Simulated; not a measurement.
Species: trifluoro(methyl)silane, CH3F3Si, net charge 0, singlet state. 
Coordinates optimised at B3LYP-D3(BJ)/def2-TZVP:
```
Si
F 1 1.5847
F 1 1.5847 2 107.11
F 1 1.5847 2 107.11 3 114.64
C 1 1.8327 2 111.74 3 -122.68
H 5 1.0910 1 110.56 2 -60.00
H 5 1.0910 6 108.36 1 -121.31
H 5 1.0910 6 108.36 7 -117.39
```
Charge 0, spin multiplicity 1.


Wanted: enthalpy of formation at 298 K (from the atomisation energy, B3LYP-D3(BJ)/def2-TZVP harmonic zero-point and thermal terms from the program, and the atoms' enthalpies of formation in the G2/97 table, which holds older values for B and Si; no spin-orbit terms, and no core term in the frozen-core levels), in eV. Correlated levels leave the core frozen unless marked. UHF or UKS for open shells. No spin-orbit coupling. Non-relativistic unless marked X2C. The coupled-cluster limit lacks core correlation, which all-electron functionals hold. Basis-set limits of correlation are two-point, X^-3; Hartree-Fock from the larger set (for Q and 5 zeta extrapolated as (X+1)exp(-9√X)).

```tsv
level	program	enthalpy of formation at 298 K (eV)
r2SCAN-D4/def2-TZVPD	unnamed code + dftd4	-13.17
PBE0-D3(BJ)/def2-TZVPD	unnamed code + dftd3	-12.73
CAM-B3LYP-D3(BJ)/def2-TZVPD	unnamed code + dftd3	-13.21
B2PLYP-D3(BJ)/def2-TZVPD	unnamed code + dftd3	-12.83
MP2/6-31G*	unnamed code	-11.49
CCSD/cc-pV(D+d)Z	unnamed code	-9.40
CCSD/cc-pV(Q+d)Z	unnamed code	-12.53
X2C-CCSD(T)/cc-pVTZ-DK	unnamed code	-12.00
CCSD(T)/CBS(aug-cc-pV(T+d)Z,aug-cc-pV(Q+d)Z)	unnamed code	-13.44
CCSD(T)/CBS(cc-pV(Q+d)Z,cc-pV(5+d)Z)	unnamed code	-13.41
```
